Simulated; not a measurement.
in.yaml

```yaml
crystal:
  periodic: [false, false, false]
  atoms:
    - {symbol: Al, position_ang: [0.000000, 0.000000, 0.404370]}
    - {symbol: C, position_ang: [0.000000, 0.000000, -1.099630]}
    - {symbol: H, position_ang: [0.000000, 1.398998, 1.139345]}
    - {symbol: H, position_ang: [0.000000, -1.398998, 1.139345]}
basis:
  gaussian: {orbitals: cc-pVDZ}
magnetization: {spin_polarized: false, initial_magnetization: 3}
correlation: {method: fic_mrcisd_q, electrons: outside_noble_gas, active_space: {window: {electrons: 5, orbitals: 5}, places: [1, 2]}}
```

```sh
$ dft run in.yaml --threads 1 --pin off --events-out ev --progress --plain --max-ram 2393MiB
```

(1) One thing in this input was set wrong on purpose, beside settings that are merely unusual. What is the gravest fault, and what does the program do?

Answers

(1) Two definitions of the active space. How the run ends: refused.
```
Error: invalid value for `correlation.active_space`: name one of window, places and ras
```

The calculation behind this (4 atoms in its input) lasted 0.03 s of wall time on one thread of Arm Neoverse N1. The host was shared, and the program was a development build.
